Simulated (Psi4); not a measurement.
**HNO2 (SMILES O=NO): r2SCAN/def2-TZVP**

What is the vertical ionisation energy of HNO2 at r2SCAN/def2-TZVP? 

Program for the calculation: Psi4 1.11.

## (1) The system as given

HNO2: 4 atoms, total charge 0, spin state singlet. As SMILES, `O=NO`. The shape is that of a PBE0-D4/def2-TZVP optimisation.

Bond lengths: O1–N2 1.162 Å, N2–O3 1.397 Å, O3–H4 0.967 Å. Angles: O1–N2–O3 111.2°, N2–O3–H4 102.9°.

## (2) Energy and forces at r2SCAN/def2-TZVP

hno2.xyz

```xyz
4
HNO2
O      0.413650     0.047230     1.437260
N      0.320150    -0.419400     0.377370
O     -0.362650     0.434660    -0.492650
H     -0.371140    -0.062490    -1.321980
```

calc.py

```python
import psi4

psi4.set_memory('2200 MB')
psi4.set_num_threads(1)
psi4.set_output_file('run.log', False)

with open('hno2.xyz') as f:
    atoms = ''.join(f.readlines()[2:])
molecule = psi4.geometry('0 1\n' + atoms + 'symmetry c1')

psi4.set_options({
    'basis': 'def2-TZVP',
    'reference': 'rks',
    'puream': True,
    'e_convergence': 1e-09,
    'd_convergence': 1e-08,
    'scf_type': 'pk',
    'dft_radial_points': 99,
    'dft_spherical_points': 590,
})

E = psi4.gradient("r2scan")
print('gradient / Eh bohr^-1')
print(E.np.round(6))
```

On the command line:

```sh
$ python calc.py
```

run.log:

```text
[...]
  Running in c1 symmetry.
[...]
  Nuclear repulsion =   70.553867106049779
[...]
  Multiplicity = 1
[...]
  Nalpha       = 12
  Nbeta        = 12
[...]
    Number of basis functions: 99
[...]
   @RKS iter   1:  -205.57387981055587   -2.00612e-01   6.24698e-03 ADIIS/DIIS
[...]
   @RKS iter  11:  -205.69851583794269   -1.27898e-12   3.89507e-09 DIIS
[...]
    Orbital Energies [Eh]
    ---------------------
    Doubly Occupied:
       1A    -19.030888     2A    -19.028111     3A    -14.340890
       4A     -1.203837     5A     -1.035336     6A     -0.659760
       7A     -0.540989     8A     -0.485098     9A     -0.480298
      10A     -0.386066    11A     -0.329897    12A     -0.248304
[...]
  @RKS Final Energy:  -205.69851583794269
   => Energetics <=
    Nuclear Repulsion Energy =             70.5538671060497791
    One-Electron Energy =                -421.2357760919187513
    Two-Electron Energy =                 169.2457402273399225
    DFT Exchange-Correlation Energy =     -24.2623470794136331
    Empirical Dispersion Energy =           0.0000000000000000
    VV10 Nonlocal Energy =                  0.0000000000000000
    Total Energy =                       -205.6985158379426935
[...]
 Multipole Moments:
 ------------------------------------------------------------------------------------
     Multipole            Electronic (a.u.)      Nuclear  (a.u.)        Total (a.u.)
 ------------------------------------------------------------------------------------
 L = 1.  Multiply by 2.5417464519 to convert [e a0] to [Debye]
 Dipole X            :          0.3354515           -0.4475488           -0.1120973
 Dipole Y            :         -0.1823104           -0.0906441           -0.2729545
 Dipole Z            :          0.8099244           -1.6187798           -0.8088554
 Magnitude           :                                                    0.8609977
[...]
  -Total Gradient:
     Atom            X                  Y                   Z
    ------   -----------------  -----------------  -----------------
       1       -0.001323070183    -0.005839548039    -0.013766555847
       2       -0.007281682864     0.016582768997     0.002770466425
       3        0.008836486419    -0.013010233595     0.008103524522
       4       -0.000102899114     0.002143278670     0.003117041124
[...]
```

Standard output:

```text
gradient / Eh bohr^-1
[[-0.001323 -0.00584  -0.013767]
 [-0.007282  0.016583  0.00277 ]
 [ 0.008836 -0.01301   0.008104]
 [-0.000103  0.002143  0.003117]]
```

It took 19 s on 1 thread of AMD EPYC 9R45 (Zen 5), shared host; peak memory 1.1 GiB.

## (3) The doublet cation

job.dat

```
memory 2200 MB

molecule system {
  1 2
  O      0.413650     0.047230     1.437260
  N      0.320150    -0.419400     0.377370
  O     -0.362650     0.434660    -0.492650
  H     -0.371140    -0.062490    -1.321980
  symmetry c1
}

set basis def2-TZVP
set reference uks
set puream true
set e_convergence 1e-09
set d_convergence 1e-08
set scf_type pk
set dft_radial_points 99
set dft_spherical_points 590
set maxiter 100

result, w = gradient('r2scan', return_wfn=True)
oeprop(w, 'QUADRUPOLE', 'DIPOLE', 'MULLIKEN_CHARGES')
```

On the command line:

```sh
$ psi4 -n 1 job.dat job.out
```

job.out:

```text
[...]
  Running in c1 symmetry.
[...]
  Nuclear repulsion =   70.553867106049779
[...]
  Multiplicity = 2
[...]
  Nalpha       = 12
  Nbeta        = 11
[...]
    Number of basis functions: 99
[...]
   @UKS iter   1:  -205.22396559707119    1.49302e-01   4.60200e-03 ADIIS/DIIS
[...]
   @UKS iter  16:  -205.29541851280359   -4.83169e-13   2.52471e-09 DIIS
[...]
   @S^2 Observed:                7.572299557E-01
[...]
  @UKS Final Energy:  -205.29541851280359
   => Energetics <=
    Nuclear Repulsion Energy =             70.5538671060497791
    One-Electron Energy =                -412.6073177680294748
    Two-Electron Energy =                 160.6096873093835598
    DFT Exchange-Correlation Energy =     -23.8516551602074571
    Empirical Dispersion Energy =           0.0000000000000000
    VV10 Nonlocal Energy =                  0.0000000000000000
    Total Energy =                       -205.2954185128035931
[...]
  -Total Gradient:
     Atom            X                  Y                   Z
    ------   -----------------  -----------------  -----------------
       1       -0.012994844667     0.041255125583     0.023745012980
       2        0.029929589573    -0.079065718472    -0.028972128907
       3       -0.020208113163     0.030815397943    -0.016820713917
       4        0.003176099895     0.007263000290     0.022159475767
[...]
 Multipole Moments:
 ------------------------------------------------------------------------------------
     Multipole            Electronic (a.u.)      Nuclear  (a.u.)        Total (a.u.)
 ------------------------------------------------------------------------------------
 L = 1.  Multiply by 2.5417464519 to convert [e a0] to [Debye]
 Dipole X            :          0.3937237           -0.4475488           -0.0538251
 Dipole Y            :         -0.3243798           -0.0906441           -0.4150239
 Dipole Z            :          0.7726545           -1.6187798           -0.8461253
 Magnitude           :                                                    0.9439650
 L = 2.  Multiply by 1.3450342976 to convert [e a0^2] to [Debye ang]
 Quadrupole XX       :        -20.8591420           10.9357497           -9.9233923
 Quadrupole XY       :          7.5369937           -7.5074382            0.0295555
[...]
  Mulliken Charges: (a.u.)
   Center  Symbol    Alpha    Beta     Spin     Total
       1     O     4.19562  3.63847  0.55715  0.16591
       2     N     3.36239  3.16117  0.20122  0.47644
       3     O     4.15268  3.90285  0.24983 -0.05553
       4     H     0.28931  0.29751 -0.00820  0.41317
   Total alpha = 12.00000, Total beta = 11.00000, Total charge =  1.00000
    Psi4 run time: 0:00:36.65
```

It took 38 s on 1 thread of AMD EPYC 9R45 (Zen 5), shared host; peak memory 1.1 GiB.

## (4) Outcome

At r2SCAN/def2-TZVP:

| quantity | value |
| --- | --- |
| singlet HNO2: total energy | -205.69852 Eh |
| singlet HNO2: dipole moment | 2.19 D |
| singlet HNO2: HOMO energy | -6.76 eV |
| singlet HNO2: LUMO energy | -3.17 eV |
| singlet HNO2: HOMO–LUMO gap | 3.59 eV |
| singlet HNO2: largest force on an atom | 0.942 eV/Å |
| doublet cation: total energy | -205.29542 Eh |
| doublet cation: HOMO energy (highest over α and β) | -17.56 eV |
| doublet cation: LUMO energy (lowest over α and β) | -15.16 eV |
| doublet cation: ⟨S²⟩ | 0.757 |
| doublet cation: largest force on an atom | 4.595 eV/Å |
| vertical ionisation energy (to the doublet cation) | 10.969 eV |

What this shows: Removing an electron at fixed nuclei costs 10.97 eV (253 kcal/mol). The largest force (singlet HNO2) is 0.94 eV/Å: the shape isn't a stationary point for this species at this level. −ε(HOMO) before ionisation, 6.76 eV, is 4.21 eV below this ionisation energy.
